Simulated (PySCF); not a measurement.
Species: trifluoroethylene, C2HF3.
SMILES with atom numbers: `[F:1][CH:2]=[C:3]([F:4])[F:5]` (hydrogens: H6 on C2)

The same species was optimised twice, with GFN2-xTB and with PBE0-D3(BJ)/def2-SVP (PySCF), and the same property calculations (PySCF, gas phase) were run on both structures.

```csv
coordinate,GFN2-xTB,PBE0-D3(BJ)/def2-SVP,change
C3–F5 (Å),1.325,1.310,-0.015
C3–F4 (Å),1.319,1.306,-0.013
C2–H6 (Å),1.078,1.090,+0.012
C2=C3 (Å),1.323,1.330,+0.007
F1–C2 (Å),1.333,1.327,-0.006
F1–C2–H6 (°),114.7,116.7,+2.0
C2–C3–F4 (°),126.9,125.0,-1.9
F4–C3–F5 (°),110.9,112.3,+1.4
C3–C2–H6 (°),123.2,122.1,-1.1
F1–C2–C3 (°),122.1,121.2,-0.9
C2–C3–F5 (°),122.1,122.7,+0.6
```

Rotational constants: A = 10555, B = 3812, C = 2800 MHz (GFN2-xTB) against A = 10708, B = 3869, C = 2842 MHz (PBE0-D3(BJ)/def2-SVP). Point groups within 0.08 Å: Cs and Cs.

On the GFN2-xTB structure: HOMO (eV) -7.66 [PBE0/pcSseg-1]; LUMO (eV) 0.51 [PBE0/pcSseg-1]; dipole (D) 1.26 [PBE0/pcSseg-1]; GIAO shielding of F1 (ppm) 390.8 [PBE0/pcSseg-1]; GIAO shielding of C2 (ppm) 60.0 [PBE0/pcSseg-1]; GIAO shielding of C3 (ppm) 17.1 [PBE0/pcSseg-1]; GIAO shielding of F4 (ppm) 270.4 [PBE0/pcSseg-1]; GIAO shielding of F5 (ppm) 298.8 [PBE0/pcSseg-1].

Problem. What do these properties become on the PBE0-D3(BJ)/def2-SVP structure?

Solution. 
```json
{"property": "HOMO (eV)", "level": "PBE0/pcSseg-1", "on GFN2-xTB": "-7.66", "on PBE0-D3(BJ)/def2-SVP": "-7.52", "change": "+0.14"}
{"property": "LUMO (eV)", "level": "PBE0/pcSseg-1", "on GFN2-xTB": "0.51", "on PBE0-D3(BJ)/def2-SVP": "0.58", "change": "+0.07"}
{"property": "dipole (D)", "level": "PBE0/pcSseg-1", "on GFN2-xTB": "1.26", "on PBE0-D3(BJ)/def2-SVP": "1.25", "change": "-0.01"}
{"property": "energy, GFN2-xTB geometry as zero (kcal/mol)", "level": "PBE0/pcSseg-1", "on GFN2-xTB": "0.0", "on PBE0-D3(BJ)/def2-SVP": "-0.1", "change": "-0.1"}
{"property": "GIAO shielding of F1 (ppm)", "level": "PBE0/pcSseg-1", "on GFN2-xTB": "390.8", "on PBE0-D3(BJ)/def2-SVP": "392.9", "change": "+2.1"}
{"property": "GIAO shielding of C2 (ppm)", "level": "PBE0/pcSseg-1", "on GFN2-xTB": "60.0", "on PBE0-D3(BJ)/def2-SVP": "60.2", "change": "+0.2"}
{"property": "GIAO shielding of C3 (ppm)", "level": "PBE0/pcSseg-1", "on GFN2-xTB": "17.1", "on PBE0-D3(BJ)/def2-SVP": "18.4", "change": "+1.3"}
{"property": "GIAO shielding of F4 (ppm)", "level": "PBE0/pcSseg-1", "on GFN2-xTB": "270.4", "on PBE0-D3(BJ)/def2-SVP": "273.9", "change": "+3.5"}
{"property": "GIAO shielding of F5 (ppm)", "level": "PBE0/pcSseg-1", "on GFN2-xTB": "298.8", "on PBE0-D3(BJ)/def2-SVP": "302.7", "change": "+3.9"}
```

The heavy atoms differ by 0.019 Å rms after alignment. Among all bonds C3–F5 changes most (-0.015 Å). Changes are differences of the printed values. Neither structure is proved a minimum here.

Wall times with 6 atoms in the input: PBE0/pcSseg-1 NMR shielding (2 runs), 4.4 to 6.8 s each; PBE0-D3(BJ)/def2-SVP geometry optimisation, 19 s. They ran on one thread (processor not recorded). The times give a sense of scale, and aren't a controlled comparison.
